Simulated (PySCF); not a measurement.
# Core-level binding energies of `C[S+](C)(C)=O`

Species: C₃H₉OS (charge +1).
Z-matrix (Å and degrees, PBE0-D3(BJ)/def2-SVP geometry), rows numbered from 1:
```
C 
S   1  1.7722
C   2  1.7720  1  106.35
C   2  1.7722  1  106.37  3  -113.17
O   2  1.4533  1  112.49  3   123.38
H   1  1.0989  2  110.93  3    56.13
H   1  1.0997  2  106.37  3   177.67
H   1  1.0997  2  106.32  3   -65.39
H   3  1.0997  2  106.27  1  -178.56
H   3  1.0988  2  111.02  1   -56.96
H   3  1.0998  2  106.28  1    64.61
H   4  1.0989  2  111.00  1    56.98
H   4  1.0997  2  106.32  1   -64.60
H   4  1.0997  2  106.26  1   178.53
```

Level of theory: PySCF, delta-SCF UKS SCAN, pcX-2 on the ionised atom, pcseg-1 elsewhere, spin-free X2C. Each binding energy is the total energy of the core-ionised species, with the hole localised on one atom, minus that of the ground state; both are solved self-consistently, so orbital relaxation is included.

Question: List the computed XPS lines with their assignment.

Answer: 
| atom(s) | environment | level | binding energy (eV) | 2p1/2 (eV) | count |
| --- | --- | --- | --- | --- | --- |
| S2 | sulfur bonded to 3 C and O | S 1s | 2487.84 | – | 1 |
| O5 | oxygen bonded to S | O 1s | 543.06 | – | 1 |
| C1/C3/C4 | S-methyl carbon | C 1s | 297.12 | – | 3 |
| S2 | sulfur bonded to 3 C and O | S 2p3/2 | 179.38 | 180.61 | 1 |

Question: Which effective nuclear charge Zeff reproduces each element's mean 1s value in the hydrogen-like formula E = 13.606 eV × Zeff²?

Answer: C (Z = 6): mean 297.1 eV, Zeff = 4.67, Z − Zeff = 1.33; O (Z = 8): mean 543.1 eV, Zeff = 6.32, Z − Zeff = 1.68; S (Z = 16): mean 2487.8 eV, Zeff = 13.52, Z − Zeff = 2.48. Means run over the listed sites, weighted by atom count.

The first atom of each set that the bonding makes equivalent was ionised and stands for the set. 2p3/2 and 2p1/2 are the ΔSCF energy of one spin-free 2p hole plus the eigenvalues of a spin–orbit and ligand-field matrix of the shell. 2p1/2 minus 2p3/2 (ligand field included): S 1.23 eV. The species carries charge +1, so core ionisation leaves charge +2. Isolated species at its PBE0-D3(BJ)/def2-SVP geometry, gas phase.

Timing: the PySCF run behind this (14 atoms in its input) took 22 s of wall time on one thread (processor not recorded).
